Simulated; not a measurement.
The first iterations of a band of CH$_{3}$NOS (7 atoms, charge 0, multiplicity 1).

Level of theory: RKS PBE0-D4/def2-SVP.

```yaml
movable_images: 6
climbing_image: no
spring: 5.0 eV/Å²
optimiser: quadratic models (default)
start_path: IDPP
force_threshold: 0.03 eV/Å
iteration_limit: 60
end_points: relaxed
```

First end point:

```xyz
7
Properties=species:S:1:pos:R:3
N -0.455 0.923 -0.117
C -0.035 -0.338 0.051
O 1.294 -0.428 -0.043
S -1.009 -1.643 0.340
H -1.443 1.117 -0.073
H 0.207 1.666 -0.296
H 1.502 -1.365 0.092
```

Last end point:

```xyz
7
Properties=species:S:1:pos:R:3
N -0.455 0.921 -0.125
C -0.035 -0.339 0.050
O 1.294 -0.428 -0.038
S -1.009 -1.643 0.339
H 0.208 1.667 -0.293
H -1.443 1.117 -0.076
H 1.503 -1.364 0.098
```

| iteration | highest image above the first end (eV) | largest band force component (eV/Å) |
| --- | --- | --- |
| 1 | 1.082 | 2.186 |
| 2 | 1.042 | 1.305 |
| 3 | 0.974 | 0.470 |

Task: Does the band converge within its limit, and where does its top end?

Result: It converged. It ended after 9 iterations with the highest image 0.769 eV above the first end. No image climbed, so the highest image needn't sit at the top of the path.

The run took 2.4 min on 1 thread of Arm Neoverse V1, on a shared host, peak memory 0.14 GiB.
